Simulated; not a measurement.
Results at the PBE0-D4/def2-TZVP geometry: HOMO–LUMO gap (PBE/def2-TZVPP) 7.53 eV; HOMO energy (PBE0/def2-TZVPP) -9.31 eV; zero-point energy (PBE0-D4/def2-TZVP) 195.6 kJ/mol.

Which molecule gave them?
A. `CC1=NC1`
B. `CCC#N`
C. `CC1C=N1`
D. `C#CS(=O)(=O)O`

B. The others give `CC1C=N1`: 4.60, -7.59, 192.4; `C#CS(=O)(=O)O`: 5.63, -9.04, 116.2; `CC1=NC1`: 5.11, -7.61, 193.4.

Wall times of runs on species here: PBE0-D4/def2-TZVP vibrational analysis (4 runs), 55 s to 1.8 min each. They ran on 2 to 4 threads of Arm Neoverse V1. Shared hosts; development build.
